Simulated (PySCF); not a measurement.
# BH2Cl− (SMILES [BH2-]Cl): UCISD/STO-6G

Aim: the vertical doublet–quartet gap of BH2Cl− at UCISD/STO-6G, from 2 runs. The job is set up through a Python script.

The calculation is run with PySCF 2.14.0.

10 further runs of the same task are left out: 1 that didn't finish, 9 set aside as unsound or not needed.

## (1) The system as given

BH2Cl− has 4 atoms, charge -1, and is taken as a doublet. SMILES: `[BH2-]Cl`. Geometry: relaxed at GFN2-xTB.

Bond lengths: B1–Cl2 1.923 Å, B1–H3 1.212 Å, B1–H4 1.212 Å. Angles: Cl2–B1–H3 107.8°, Cl2–B1–H4 107.8°, H3–B1–H4 115.8°.

## (2) A single-point energy at UCISD/STO-6G

File calc.py:

```python
from pyscf import gto, scf, ci

system = gto.M(
    atom='''
B     -0.072740    -0.194320    -0.337270
Cl     1.390160     0.062360     0.884750
H     -0.963970    -0.752550     0.264630
H     -0.353460     0.884500    -0.812110
''',
    basis='sto-6g',
    spin=1,
    max_memory=1860,
    charge=-1,
    verbose=4,
)

myscf = scf.UHF(system)
myscf.conv_tol = 1e-10
myscf.kernel()
if not myscf.converged:
    myscf = myscf.newton().run(myscf.mo_coeff, myscf.mo_occ)

cisd = ci.CISD(myscf, frozen=6)
cisd.kernel()
e_final = cisd.e_tot
print('E(%s) = %.9f' % ('CISD', e_final))
```

Command:

```console
$ OMP_NUM_THREADS=1 python calc.py
```

Output:

```text
PySCF version 2.14.0

[INPUT] num. atoms = 4
[INPUT] num. electrons = 25
[INPUT] charge = -1
[INPUT] spin (= nelec alpha-beta = 2S) = 1
[INPUT] symmetry False subgroup None
[INPUT] Mole.unit = angstrom
[INPUT] Symbol           X                Y                Z      unit          X                Y                Z       unit  Magmom
[INPUT]  1 B     -0.072740000000  -0.194320000000  -0.337270000000 AA   -0.137458678301  -0.367211580525  -0.637347930032 Bohr   0.0
[INPUT]  2 Cl     1.390160000000   0.062360000000   0.884750000000 AA    2.627021669325   0.117843321128   1.671935188709 Bohr   0.0
[INPUT]  3 H     -0.963970000000  -0.752550000000   0.264630000000 AA   -1.821639292297  -1.422113395041   0.500078224344 Bohr   0.0
[INPUT]  4 H     -0.353460000000   0.884500000000  -0.812110000000 AA   -0.667942595989   1.671462757178  -1.534665483021 Bohr   0.0

nuclear repulsion = 35.0185066390499
number of shells = 10
number of NR pGTOs = 96
number of NR cGTOs = 16
basis = sto-6g
ecp = {}

******** <class 'pyscf.scf.uhf.UHF'> ********
method = UHF
initial guess = minao
damping factor = 0
level_shift factor = 0
DIIS = <class 'pyscf.scf.diis.CDIIS'>
diis_start_cycle = 1
diis_space = 8
diis_damp = 0
SCF conv_tol = 1e-10
SCF conv_tol_grad = None
SCF max_cycles = 50
direct_scf = True
direct_scf_tol = 1e-13
number electrons alpha = 13  beta = 12
Set gradient conv threshold to 1e-05
init E= -483.254329420295
[... the frontier-level lines of each cycle are left out ...]

cycle= 1 E= -483.625085330049  delta_E= -0.371  |g|= 0.142  |ddm|= 1.57
cycle= 2 E= -483.650779811454  delta_E= -0.0257  |g|= 0.0487  |ddm|= 0.299
cycle= 3 E= -483.654824763242  delta_E= -0.00404  |g|= 0.0135  |ddm|= 0.147
cycle= 4 E= -483.655207988375  delta_E= -0.000383  |g|= 0.00615  |ddm|= 0.0435
cycle= 5 E= -483.655302502309  delta_E= -9.45e-05  |g|= 0.00122  |ddm|= 0.029
cycle= 6 E= -483.65530553952  delta_E= -3.04e-06  |g|= 0.00023  |ddm|= 0.00505
cycle= 7 E= -483.655305637192  delta_E= -9.77e-08  |g|= 5.85e-05  |ddm|= 0.000636
cycle= 8 E= -483.655305644031  delta_E= -6.84e-09  |g|= 1.22e-05  |ddm|= 0.00022
cycle= 9 E= -483.655305644359  delta_E= -3.28e-10  |g|= 3.54e-06  |ddm|= 4.93e-05
cycle= 10 E= -483.655305644393  delta_E= -3.43e-11  |g|= 1.22e-06  |ddm|= 1.61e-05
Extra cycle  E= -483.655305644396  delta_E= -3.07e-12  |g|= 7.24e-07  |ddm|= 3.38e-06
converged SCF energy = -483.655305644396  <S^2> = 0.75546173  2S+1 = 2.0054543

******** <class 'pyscf.ci.ucisd.UCISD'> ********
CISD nocc = (np.int64(7), np.int64(6)), nmo = (10, 10)
frozen orbitals 6
max_cycle = 50
direct = 0
conv_tol = 1e-09
max_cycle = 50
max_space = 12
lindep = 0
nroots = 1
Init t2, MP2 energy = -0.0317801846735933
UCISD converged
E(UCISD) = -483.7006918786888  E_corr = -0.04538623429258261
E(CISD) = -483.700691879
```

It took 0.66 s on 1 thread of Arm Neoverse V2, shared host; peak memory 0.1 GiB.

## (3) The quartet, same level

File job.py:

```python
from pyscf import gto, ci

mol = gto.M(
    atom='''
B     -0.137459    -0.367212    -0.637348
Cl     2.627022     0.117843     1.671935
H     -1.821639    -1.422113     0.500078
H     -0.667943     1.671463    -1.534665
''',
    charge=-1,
    basis='sto-6g',
    spin=3,
    unit='bohr',
    verbose=3,
    max_memory=1860,
)

myscf = mol.UHF()
myscf.conv_tol = 1e-10
myscf.kernel()
if not myscf.converged:
    myscf = myscf.newton().run(myscf.mo_coeff, myscf.mo_occ)

cisd = ci.CISD(myscf, frozen=6)
cisd.kernel()
energy = cisd.e_tot
print(f'total energy: {energy:.8f} hartree')
```

Command:

```console
$ OMP_NUM_THREADS=1 python job.py
```

Output:

```text
WARN: HOMO 0.320172657998648 >= LUMO -0.315428677008066

WARN: HOMO 0.395320226869674 >= LUMO 0.278322682080734

WARN: HOMO 0.349805897982274 >= LUMO 0.278253406592504

WARN: HOMO 0.352010987241134 >= LUMO 0.282684350933019

WARN: HOMO 0.350292662390639 >= LUMO 0.286196843435202

WARN: HOMO 0.352181736467774 >= LUMO 0.296324890902932

WARN: HOMO 0.351987203705546 >= LUMO 0.2797723469004

WARN: HOMO 0.353508171701162 >= LUMO 0.290678605210708

WARN: HOMO 0.35316199617514 >= LUMO 0.288593933608479

WARN: HOMO 0.353198401957503 >= LUMO 0.28883825467012

WARN: HOMO 0.353156292147711 >= LUMO 0.28867901802069

WARN: HOMO 0.353164103038549 >= LUMO 0.288695683319494

WARN: HOMO 0.353160966424551 >= LUMO 0.288677805525993

WARN: HOMO 0.353163875684214 >= LUMO 0.288688676057291

WARN: HOMO 0.353159100396578 >= LUMO 0.28868522815493

WARN: HOMO 0.35315744108407 >= LUMO 0.288685564030519

WARN: HOMO 0.353156287337777 >= LUMO 0.288682667849245

WARN: HOMO 0.353156057807583 >= LUMO 0.288684586578887

WARN: HOMO 0.353156105952511 >= LUMO 0.288682570795019

WARN: HOMO 0.353155805772081 >= LUMO 0.288685092327998

WARN: HOMO 0.353155432089995 >= LUMO 0.288683305855001

WARN: HOMO 0.353155566306684 >= LUMO 0.288683809308752

converged SCF energy = -483.21529299375  <S^2> = 3.7528328  2S+1 = 4.0014162
E(UCISD) = -483.2561748986275  E_corr = -0.04088190487790662
total energy: -483.25617490 hartree
```

Run time: 0.78 s. Hardware: 1 thread of Arm Neoverse V2, shared host; peak memory 0.12 GiB.

## (4) Summary of results

At UCISD/STO-6G, 6 core orbitals frozen:

| quantity | value |
| --- | --- |
| doublet: total energy | -483.70069 Eh |
| doublet: HOMO energy (Hartree–Fock orbitals) (highest over α and β) | 1.30 eV |
| doublet: LUMO energy (Hartree–Fock orbitals) (lowest over α and β) | 17.54 eV |
| doublet: correlation energy (6 core orbitals frozen) | -45.4 mEh |
| doublet: ⟨S²⟩ of the reference determinant | 0.755 |
| quartet: total energy | -483.25617 Eh |
| quartet: HOMO energy (Hartree–Fock orbitals) (highest over α and β) | 9.61 eV |
| quartet: correlation energy (6 core orbitals frozen) | -40.9 mEh |
| quartet: ⟨S²⟩ of the reference determinant | 3.753 |
| vertical energy of the quartet above the doublet | 12.096 eV |

**Reading.** At this shape the quartet lies 12.10 eV (1167 kJ/mol) above the doublet. For an anion a state so high probably lies above electron detachment. In a minimal basis such a difference can be off by several eV, whatever the method. The HOMO (doublet) lies at positive energy, 1.30 eV: the electron is unbound at this level or held by a compact basis; values depend on the basis. The HOMO (quartet) lies at positive energy, 9.61 eV: the electron is unbound at this level or held by a compact basis; values depend on the basis.
